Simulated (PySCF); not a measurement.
# C2H− (SMILES [C-]#C): CCSDT(Q)/STO-3G

What is the energy change on altering one bond length of C2H− at CCSDT(Q)/STO-3G? 

The calculation is run with PySCF 2.14.0.

12 further runs of the same task are left out: 1 that didn't finish, 11 set aside as unsound or not needed.

**1. The molecule**

C2H− has 3 atoms, charge -1, and is taken as a singlet. As SMILES, `[C-]#C`. The coordinates come from a PBE0-D4/def2-TZVPD relaxation.

Bond lengths: C1–C2 1.239 Å, C2–H3 1.071 Å. Angles: C1–C2–H3 180.0°.

**2. A single-point energy at CCSDT(Q)/STO-3G**

Input file run.py:

```python
from pyscf import gto, scf, cc

mol = gto.M(
    atom='''
C      1.189961     1.693950     0.842062
C     -0.056314    -0.080124    -0.039495
H     -1.133647    -1.613826    -0.802567
''',
    unit='bohr',
    basis='sto-3g',
    charge=-1,
    max_memory=1860,
    verbose=3,
)

calc0 = scf.RHF(mol)
calc0.conv_tol = 1e-10
calc0.kernel()
if not calc0.converged:
    calc0 = calc0.newton().run(calc0.mo_coeff, calc0.mo_occ)

mycc = cc.CCSDT(calc0, frozen=2)
mycc.kernel()
e_bracket, e_q = mycc.ccsdt_q()
e_tot = mycc.e_tot + e_q
print('E(%s) = %.9f' % ('CCSDT(Q)', e_tot))
```

The run is started by

```console
OMP_NUM_THREADS=1 python run.py
```

The log of the run:

```text
converged SCF energy = -75.060582643686
_make_eris_incore_RCCSDT

WARN: A large `blksize` is being used, which may cause large memory consumption
      for storing contraction intermediates. If memory is sufficient, consider using
      `pyscf.cc.rccsdt_highm.RCCSDT` instead.

WARN: A large `blksize_oovv` is being used, which may cause large memory consumption
      for storing contraction intermediates. If memory is sufficient, consider using
      `pyscf.cc.rccsdt_highm.RCCSDT` instead.

WARN: A large `blksize_oooo` is being used, which may cause large memory consumption
      for storing contraction intermediates. If memory is sufficient, consider using
      `pyscf.cc.rccsdt_highm.RCCSDT` instead.

RCCSDT converged
E(RCCSDT) = -75.21405836422382   E_corr = -0.153475720537856
E_corr(same-spin) = -0.0215795801654657
E_corr(oppo-spin) = -0.13189614037239
_make_eris_incore_RCCSDT
E(CCSDT(Q)) = -75.215125888
```

Wall time 1.5 s (1 thread of AMD EPYC 7R43 (Zen 3), shared host); peak memory 0.1 GiB.

**3. The distorted shape, same level**

Input file input.py:

```python
from pyscf import gto, cc

mol = gto.M(
    atom='C 0.914747 1.302196 0.647498; C 0.255247 0.363396 0.180998; H -0.599900 -0.854000 -0.424700',
    verbose=4,
    spin=0,
    max_memory=1860,
    charge=-1,
    basis='sto-3g',
)

hf = mol.RHF()
hf.conv_tol = 1e-10
hf.kernel()
if not hf.converged:
    hf = hf.newton().run(hf.mo_coeff, hf.mo_occ)

mycc = cc.CCSDT(hf, frozen=2)
mycc.kernel()
e_bracket, e_q = mycc.ccsdt_q()
e_final = mycc.e_tot + e_q
print(f'total energy: {e_final:.8f} hartree')
```

The run is started by

```console
OMP_NUM_THREADS=1 python input.py
```

The log of the run:

```text
PySCF version 2.14.0

[INPUT] num. atoms = 3
[INPUT] num. electrons = 14
[INPUT] charge = -1
[INPUT] spin (= nelec alpha-beta = 2S) = 0
[INPUT] symmetry False subgroup None
[INPUT] Mole.unit = angstrom
[INPUT] Symbol           X                Y                Z      unit          X                Y                Z       unit  Magmom
[INPUT]  1 C      0.914747000000   1.302196000000   0.647498000000 AA    1.728621303268   2.460793800504   1.223593886204 Bohr   0.0
[INPUT]  2 C      0.255247000000   0.363396000000   0.180998000000 AA    0.482346924117   0.686718914762   0.342036649094 Bohr   0.0
[INPUT]  3 H     -0.599900000000  -0.854000000000  -0.424700000000 AA   -1.133646702127  -1.613826110379  -0.802566685103 Bohr   0.0

nuclear repulsion = 18.4744088635108
number of shells = 7
number of NR pGTOs = 33
number of NR cGTOs = 11
basis = sto-3g
ecp = {}

******** <class 'pyscf.scf.hf.RHF'> ********
method = RHF
initial guess = minao
damping factor = 0
level_shift factor = 0
DIIS = <class 'pyscf.scf.diis.CDIIS'>
diis_start_cycle = 1
diis_space = 8
diis_damp = 0
SCF conv_tol = 1e-10
SCF conv_tol_grad = None
SCF max_cycles = 50
direct_scf = True
direct_scf_tol = 1e-13
Set gradient conv threshold to 1e-05
Initial guess from minao.
init E= -74.9808795777734
  HOMO = -0.189393591711043  LUMO = 0.154734507738168  gap/eV = 9.36420
cycle= 1 E= -74.8848810089332  delta_E= 0.096  |g|= 0.322  |ddm|= 2.42
  HOMO = 0.122562272559257  LUMO = 0.54961098035109  gap/eV = 11.62059
cycle= 2 E= -74.9267924894812  delta_E= -0.0419  |g|= 0.206  |ddm|= 0.682
  HOMO = 0.0677646420628894  LUMO = 0.599981797562329  gap/eV = 14.48237
cycle= 3 E= -74.9399567197862  delta_E= -0.0132  |g|= 0.0774  |ddm|= 0.345
  HOMO = 0.0397526028229539  LUMO = 0.600802295403005  gap/eV = 15.26694
cycle= 4 E= -74.9425795501752  delta_E= -0.00262  |g|= 0.0199  |ddm|= 0.105
  HOMO = 0.0453225289711662  LUMO = 0.604094411992864  gap/eV = 15.20496
cycle= 5 E= -74.9431256836403  delta_E= -0.000546  |g|= 0.00508  |ddm|= 0.11
  HOMO = 0.0460908272838843  LUMO = 0.603655142914349  gap/eV = 15.17210
cycle= 6 E= -74.9431366000416  delta_E= -1.09e-05  |g|= 0.000496  |ddm|= 0.017
  HOMO = 0.046059196768551  LUMO = 0.603929633540787  gap/eV = 15.18043
cycle= 7 E= -74.9431367138052  delta_E= -1.14e-07  |g|= 3.25e-05  |ddm|= 0.000845
  HOMO = 0.046061101117459  LUMO = 0.603918981674305  gap/eV = 15.18009
cycle= 8 E= -74.9431367142623  delta_E= -4.57e-10  |g|= 3.31e-06  |ddm|= 9.78e-05
  HOMO = 0.046060511258765  LUMO = 0.603923080641801  gap/eV = 15.18021
cycle= 9 E= -74.9431367142705  delta_E= -8.19e-12  |g|= 3e-07  |ddm|= 1.27e-05
  HOMO = 0.0460605614939358  LUMO = 0.603922965591924  gap/eV = 15.18021
Extra cycle  E= -74.9431367142705  delta_E= -7.11e-14  |g|= 2.09e-07  |ddm|= 6.18e-07
converged SCF energy = -74.9431367142705

******** <class 'pyscf.cc.rccsdt.RCCSDT'> ********
RCCSDT nocc = 5, nmo = 9
Allocating only the i<=j<=k part of the T3 amplitude in memory
frozen orbitals 2
max_cycle = 50
conv_tol = 1e-07
conv_tol_normt = 1e-06
diis with the T3 amplitude
diis_space = 6
diis_start_cycle = 0
diis_start_energy_diff = 1e+09
einsum_backend: numpy
_make_eris_incore_RCCSDT
blksize  5    blksize_oovv  4    blksize_oooo  4    blksize_vvvv  1

WARN: A large `blksize` is being used, which may cause large memory consumption
      for storing contraction intermediates. If memory is sufficient, consider using
      `pyscf.cc.rccsdt_highm.RCCSDT` instead.

WARN: A large `blksize_oovv` is being used, which may cause large memory consumption
      for storing contraction intermediates. If memory is sufficient, consider using
      `pyscf.cc.rccsdt_highm.RCCSDT` instead.

WARN: A large `blksize_oooo` is being used, which may cause large memory consumption
      for storing contraction intermediates. If memory is sufficient, consider using
      `pyscf.cc.rccsdt_highm.RCCSDT` instead.

Approximate memory usage estimate
    T3 memory                17.5 KB
    R3 memory                17.5 KB
    Symmetrized T3 memory    15.0 KB
    ERIs memory              51.3 KB
    T1-ERIs memory           51.3 KB
    Intermediates memory     51.3 KB
    Block workspace          72.0 KB
    T3 einsum buffer         72.0 KB
Total estimated memory        348 KB
Init t2, MP2 energy = -75.109696699518  E_corr(MP2) -0.166559985247
Init E_corr(RCCSDT) = -0.166559985247081
cycle =  1  E_corr(RCCSDT) = -0.168851811910  dE = -2.291826662582e-03  norm(d tamps) = 8.18679576e-02
cycle =  2  E_corr(RCCSDT) = -0.183386759430  dE = -1.453494752034e-02  norm(d tamps) = 4.70510021e-02
cycle =  3  E_corr(RCCSDT) = -0.185768176442  dE = -2.381417012241e-03  norm(d tamps) = 2.47467191e-02
cycle =  4  E_corr(RCCSDT) = -0.190522857151  dE = -4.754680708803e-03  norm(d tamps) = 1.69966423e-02
cycle =  5  E_corr(RCCSDT) = -0.192170854214  dE = -1.647997062992e-03  norm(d tamps) = 6.88301024e-03
cycle =  6  E_corr(RCCSDT) = -0.192384100288  dE = -2.132460744593e-04  norm(d tamps) = 3.99083055e-03
cycle =  7  E_corr(RCCSDT) = -0.192340705074  dE =  4.339521455207e-05  norm(d tamps) = 1.43882148e-03
cycle =  8  E_corr(RCCSDT) = -0.192321580338  dE =  1.912473595447e-05  norm(d tamps) = 4.65990640e-04
cycle =  9  E_corr(RCCSDT) = -0.192305562397  dE =  1.601794073833e-05  norm(d tamps) = 2.29754069e-04
cycle = 10  E_corr(RCCSDT) = -0.192303935137  dE =  1.627260103193e-06  norm(d tamps) = 7.53079947e-05
cycle = 11  E_corr(RCCSDT) = -0.192307049262  dE = -3.114124542986e-06  norm(d tamps) = 1.50700947e-05
cycle = 12  E_corr(RCCSDT) = -0.192306014428  dE =  1.034833289448e-06  norm(d tamps) = 7.22901037e-06
cycle = 13  E_corr(RCCSDT) = -0.192306008754  dE =  5.674200581618e-09  norm(d tamps) = 3.26361946e-06
cycle = 14  E_corr(RCCSDT) = -0.192305984692  dE =  2.406210403150e-08  norm(d tamps) = 9.87864503e-07
RCCSDT converged
E(RCCSDT) = -75.13544269896262   E_corr = -0.1923059846920994
E_corr(same-spin) = -0.023359052719873
E_corr(oppo-spin) = -0.168946931972226
_make_eris_incore_RCCSDT
[Q] correction = -1.689396222514e-03    (Q) correction = -1.799779783738e-03
total energy: -75.13724248 hartree
```

It took 1.9 s on 1 thread of AMD EPYC 7R43 (Zen 3), shared host; peak memory 0.11 GiB.

**4. Summary of results**

Level: CCSDT(Q)/STO-3G, 2 core orbitals frozen.

```
                                                              quantity         value
                                             first shape: total energy  -75.21513 Eh
                      first shape: HOMO energy (Hartree–Fock orbitals)       1.96 eV
                      first shape: LUMO energy (Hartree–Fock orbitals)      22.09 eV
    first shape: HOMO–LUMO gap (to an unbound level, set by the basis)      20.14 eV
              first shape: correlation energy (2 core orbitals frozen)    -154.5 mEh
                                            first shape: T1 diagnostic         0.010
                                         distorted shape: total energy  -75.13724 Eh
                  distorted shape: HOMO energy (Hartree–Fock orbitals)       1.25 eV
                  distorted shape: LUMO energy (Hartree–Fock orbitals)      16.43 eV
distorted shape: HOMO–LUMO gap (to an unbound level, set by the basis)      15.18 eV
          distorted shape: correlation energy (2 core orbitals frozen)    -194.1 mEh
                                        distorted shape: T1 diagnostic         0.026
     energy change with the C2–H3 bond stretched from 1.071 to 1.606 Å      2.119 eV
```

In words: With the C2–H3 bond stretched from 1.071 to 1.606 Å the energy rises by 2.12 eV (204 kJ/mol). The first shape isn't relaxed at this level, so the change isn't measured from a minimum. The minimal basis adds a large error of its own. Mulliken charges (first shape) of the mean-field density run from -0.49 on C2 to -0.07 on H3; they depend strongly on the basis. The HOMO (first shape) lies at positive energy, 1.96 eV: the electron is unbound at this level or held by a compact basis; values depend on the basis. The T1 diagnostic (distorted shape) of 0.026 is above the customary mark for such species, so a single reference may not serve. The HOMO (distorted shape) lies at positive energy, 1.25 eV: the electron is unbound at this level or held by a compact basis; values depend on the basis.
